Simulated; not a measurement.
# Molecular dynamics of BH3O

input.yaml

```yaml
crystal:
  periodic: [false, false, false]
  atoms:
    - { symbol: B, position_ang: [0.126826, 0.085303, -0.379456] }
    - { symbol: O, position_ang: [0.630468, 0.173301, 1.083503] }
    - { symbol: H, position_ang: [0.244167, -0.38453, 1.753356] }
    - { symbol: H, position_ang: [1.361427, -0.158264, 0.337178] }
    - { symbol: H, position_ang: [-1.065389, 0.00279, -0.397981] }
basis:
  gaussian: { orbitals: def2-TZVP }
hamiltonian:
  xc: hf
md:
  timestep: 0.5
  n_steps: 200
  ensemble: nve
  temperature: 100.0
  initial_velocities: maxwell_boltzmann
  seed: 10123
```

Launched with:

```bash
$ dft run input.yaml --threads 1 --pin off --max-ram 2048MiB --backend cpu --events-out ev --progress --plain --runs-dir out
```

It starts at the highest image of a converged band. Of that band: Neighbouring images differ by up to 2.4 eV, so the band resolves the path poorly. A vibrational analysis at the climbing image gives one clearly imaginary mode, 1842i cm⁻¹: a first-order saddle point.

Output, in part (one step line in 7, the closing report, with atoms numbered from 0):

```
md step     0: t =     0.00 fs  T =   100.0 K  F+E_penalty+E_count = -2752.86086210 eV  E_kin = 0.038778 eV  conserved = -2752.82208410 eV  (37 SCF iters)
md step     7: t =     3.50 fs  T =    62.9 K  F+E_penalty+E_count = -2752.84610035 eV  E_kin = 0.024400 eV  conserved = -2752.82169993 eV  (33 SCF iters)
md step    14: t =     7.00 fs  T =    52.0 K  F+E_penalty+E_count = -2752.84155093 eV  E_kin = 0.020176 eV  conserved = -2752.82137464 eV  (32 SCF iters)
md step    21: t =    10.50 fs  T =   175.7 K  F+E_penalty+E_count = -2752.88920717 eV  E_kin = 0.068140 eV  conserved = -2752.82106739 eV  (34 SCF iters)
md step    28: t =    14.00 fs  T =   774.9 K  F+E_penalty+E_count = -2753.12207333 eV  E_kin = 0.300490 eV  conserved = -2752.82158324 eV  (32 SCF iters)
md step    35: t =    17.50 fs  T =  1471.8 K  F+E_penalty+E_count = -2753.39315635 eV  E_kin = 0.570740 eV  conserved = -2752.82241616 eV  (32 SCF iters)
md step    42: t =    21.00 fs  T =  1721.9 K  F+E_penalty+E_count = -2753.49000276 eV  E_kin = 0.667731 eV  conserved = -2752.82227214 eV  (31 SCF iters)
md step    49: t =    24.50 fs  T =  1852.1 K  F+E_penalty+E_count = -2753.54055631 eV  E_kin = 0.718192 eV  conserved = -2752.82236465 eV  (31 SCF iters)
md step    56: t =    28.00 fs  T =  1614.6 K  F+E_penalty+E_count = -2753.44756770 eV  E_kin = 0.626098 eV  conserved = -2752.82146954 eV  (31 SCF iters)
md step    63: t =    31.50 fs  T =  1580.4 K  F+E_penalty+E_count = -2753.43421590 eV  E_kin = 0.612836 eV  conserved = -2752.82137977 eV  (31 SCF iters)
md step    70: t =    35.00 fs  T =  1423.7 K  F+E_penalty+E_count = -2753.37354590 eV  E_kin = 0.552069 eV  conserved = -2752.82147731 eV  (31 SCF iters)
md step    77: t =    38.50 fs  T =  1451.2 K  F+E_penalty+E_count = -2753.38445111 eV  E_kin = 0.562735 eV  conserved = -2752.82171569 eV  (32 SCF iters)
md step    84: t =    42.00 fs  T =  1702.5 K  F+E_penalty+E_count = -2753.48248649 eV  E_kin = 0.660206 eV  conserved = -2752.82228052 eV  (31 SCF iters)
md step    91: t =    45.50 fs  T =  1664.4 K  F+E_penalty+E_count = -2753.46759760 eV  E_kin = 0.645403 eV  conserved = -2752.82219497 eV  (32 SCF iters)
md step    98: t =    49.00 fs  T =  1641.3 K  F+E_penalty+E_count = -2753.45847115 eV  E_kin = 0.636446 eV  conserved = -2752.82202561 eV  (31 SCF iters)
md step   105: t =    52.50 fs  T =  1642.7 K  F+E_penalty+E_count = -2753.45872489 eV  E_kin = 0.637015 eV  conserved = -2752.82170943 eV  (31 SCF iters)
md step   112: t =    56.00 fs  T =  1630.3 K  F+E_penalty+E_count = -2753.45361024 eV  E_kin = 0.632191 eV  conserved = -2752.82141967 eV  (31 SCF iters)
md step   119: t =    59.50 fs  T =  1674.0 K  F+E_penalty+E_count = -2753.47067394 eV  E_kin = 0.649141 eV  conserved = -2752.82153286 eV  (31 SCF iters)
md step   126: t =    63.00 fs  T =  1676.7 K  F+E_penalty+E_count = -2753.47179668 eV  E_kin = 0.650176 eV  conserved = -2752.82162110 eV  (31 SCF iters)
md step   133: t =    66.50 fs  T =  1645.1 K  F+E_penalty+E_count = -2753.45954031 eV  E_kin = 0.637937 eV  conserved = -2752.82160283 eV  (31 SCF iters)
md step   140: t =    70.00 fs  T =  1784.2 K  F+E_penalty+E_count = -2753.51383175 eV  E_kin = 0.691881 eV  conserved = -2752.82195121 eV  (30 SCF iters)
md step   147: t =    73.50 fs  T =  1789.1 K  F+E_penalty+E_count = -2753.51561631 eV  E_kin = 0.693787 eV  conserved = -2752.82182921 eV  (30 SCF iters)
md step   154: t =    77.00 fs  T =  1787.6 K  F+E_penalty+E_count = -2753.51488101 eV  E_kin = 0.693193 eV  conserved = -2752.82168780 eV  (30 SCF iters)
md step   161: t =    80.50 fs  T =  1919.7 K  F+E_penalty+E_count = -2753.56639994 eV  E_kin = 0.744425 eV  conserved = -2752.82197539 eV  (30 SCF iters)
md step   168: t =    84.00 fs  T =  1844.4 K  F+E_penalty+E_count = -2753.53681977 eV  E_kin = 0.715206 eV  conserved = -2752.82161365 eV  (29 SCF iters)
md step   175: t =    87.50 fs  T =  1890.7 K  F+E_penalty+E_count = -2753.55488303 eV  E_kin = 0.733168 eV  conserved = -2752.82171463 eV  (30 SCF iters)
md step   182: t =    91.00 fs  T =  1846.4 K  F+E_penalty+E_count = -2753.53779967 eV  E_kin = 0.715997 eV  conserved = -2752.82180266 eV  (29 SCF iters)
md step   189: t =    94.50 fs  T =  1752.7 K  F+E_penalty+E_count = -2753.50127980 eV  E_kin = 0.679657 eV  conserved = -2752.82162321 eV  (30 SCF iters)
md step   196: t =    98.00 fs  T =  1806.8 K  F+E_penalty+E_count = -2753.52242942 eV  E_kin = 0.700642 eV  conserved = -2752.82178771 eV  (30 SCF iters)
md step   200: t =   100.00 fs  T =  1795.8 K  F+E_penalty+E_count = -2753.51823445 eV  E_kin = 0.696384 eV  conserved = -2752.82185010 eV  (53 SCF iters)
Total energy: -2753.51823445 eV, -101.1899287142 hartree
Atom 0 at    -0.651287     0.267034    -1.798343 Å, force     0.016370    -0.151115    -0.141926 eV/Å
Atom 1 at     1.073191     0.006446     2.069680 Å, force     0.508072     0.664083     0.378117 eV/Å
Atom 2 at     1.431000     0.720636     2.608350 Å, force    -0.372305    -0.853310    -0.876955 eV/Å
Atom 3 at     1.450939     0.068962     1.199894 Å, force    -0.159578     0.194810     0.506429 eV/Å
Atom 4 at    -1.023999    -0.630189    -2.551886 Å, force     0.007441     0.145531     0.134335 eV/Å
Dipole moment:     0.148516     0.033532    -0.353452 e Å
```

All steps were run. The conserved energy stayed within 0.21 meV per atom of its start (net change 0.047 meV per atom), so the integration is sound. The kinetic energy rose, since the run started high on the potential surface and went downhill. It ends in pieces (BH + H2O), so much of that is their flight and rotation, not heat. A run of 0.1 ps of so small a system gives no equilibrium averages. The orbitals stay closed-shell, which can raise the energy where a bond breaks towards radicals; this wasn't checked here.

Between its relaxed ends the band would form O2–H4 and break B1–O2, B1–H4. These pairs go: O2–H4 1.10 → 0.95 Å, B1–O2 1.55 → 4.24 Å, B1–H4 1.45 → 3.67 Å. In the last frame they stand as after the step (other bonds may differ from the relaxed reactants and products). It ends as BH + H2O. Pairs count as bonded within 1.25 times the sum of covalent radii (0.12 Å more for H–H).

Last frame:

```xyz
5
Properties=species:S:1:pos:R:3
B -0.651 0.267 -1.798
O 1.073 0.006 2.070
H 1.431 0.721 2.608
H 1.451 0.069 1.200
H -1.024 -0.630 -2.552
```

Run time: 55 s on 1 thread of Intel(R) Xeon(R) Platinum 8488C (Sapphire Rapids), with other jobs on the host, peak memory 0.12 GiB.
